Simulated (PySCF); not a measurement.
Molecule: `InChI=1S/C4H9NO/c1-3(2)4(5)6/h3H,1-2H3,(H2,5,6)`.

Atoms are numbered as in `[CH3:1][CH:2]([CH3:3])[C:4]([NH2:5])=[O:6]`; H(Xn) means a hydrogen on atom n. Ha(N5) is cis to the C=O or C=S heteroatom; Hb(N5) is trans to the C=O or C=S heteroatom.

Geometry PBE0-D3(BJ)/def2-SVP throughout; GIAO in PySCF 2.14.0 with density-fitted response routines, gas phase, one conformer, non-relativistic; equivalent atoms averaged; functional PBE0.

For orientation, 6-31G gives these absolute shieldings σ: C4 33.5, C2 164.1, C1/C3 178.4, N5 168.8, O6 -67.8, Hb(N5) 28.40, Ha(N5) 28.81, H(C2) 30.56, H(C1)/H(C3) 31.39 ppm.

A run gave: C4 7.6, C2 148.1, C1/C3 163.0, N5 152.9, O6 -76.3, Hb(N5) 26.80, Ha(N5) 27.05, H(C2) 29.52, H(C1)/H(C3) 30.17 ppm (absolute shieldings σ).

Question: Which basis set was used in that run?
A. 6-311+G(2d,p)
B. def2-SVP
C. pcSseg-1
D. STO-3G

Answer: C. O6 tells them apart best: pcSseg-1 gives -76.3, STO-3G gives -50.9, 6-311+G(2d,p) gives -63.4, def2-SVP gives -43.1 ppm.

Timing: 5 timed runs behind this (inputs of 15 atoms) needed 6 to 46 s of wall time each (median 16 s), on one thread of Arm Neoverse V2 (where recorded). Some hosts were shared, so the times are rough.
